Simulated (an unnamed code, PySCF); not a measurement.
Pulling on the C1–O2 bond in CH4O (SMILES CO) (multiplicity 1 held, fragments rigid). Energies count from the point at 1.421 Å.
Geometry at that point (charge 0, multiplicity 1):
```csv
atom,x (Å),y (Å),z (Å)
C,-0.6298,0.1547,0.1504
O,0.6788,-0.2477,-0.2292
H,-0.7986,0.0500,1.2280
H,-1.3246,-0.5022,-0.3709
H,-0.8462,1.1881,-0.1429
H,1.3172,0.3169,0.2173
```

Restricted levels (R-, RO-) in cc, def2 and unpolarised 6-31G sets keep to the state of the molecule at rest. U- levels take the lowest unrestricted solution at each point, which mixes spins at long bonds. Levels need not reach the same state.

Correlated levels freeze the cores. Rows in 3-21G carry no dispersion term and start afresh at each structure.

The values were computed with the unnamed code (Gaussian orbitals); PySCF for 3-21G rows.

**Question.** One of these levels gives 100.23 kcal/mol for the energy at R = 4.546 Å. Name it.
A) R-HF/3-21G
B) U-CCSD/cc-pVTZ
C) R-r2SCAN/cc-pVTZ
D) R-CCSD(T)/cc-pVTZ

**Answer.** B, U-CCSD/cc-pVTZ. The others give 230.34 (R-HF/3-21G), 146.27 (R-r2SCAN/cc-pVTZ), 57.06 (R-CCSD(T)/cc-pVTZ). The R-CCSD(T) value is far too low: on a closed-shell reference its curve turns over at long bonds, which is a failure of the method and not the bond's true energy.

Doubts at one or more of the structures used: a restricted determinant that unrestricted orbitals would lower (R-HF/3-21G, R-r2SCAN/cc-pVTZ, R-CCSD(T)/cc-pVTZ); a spin-contaminated determinant (U-CCSD/cc-pVTZ); other coupled-cluster roots lie near (R-CCSD(T)/cc-pVTZ); T1 above 0.05 (R-CCSD(T)/cc-pVTZ).

The unnamed code is an electronic-structure program.
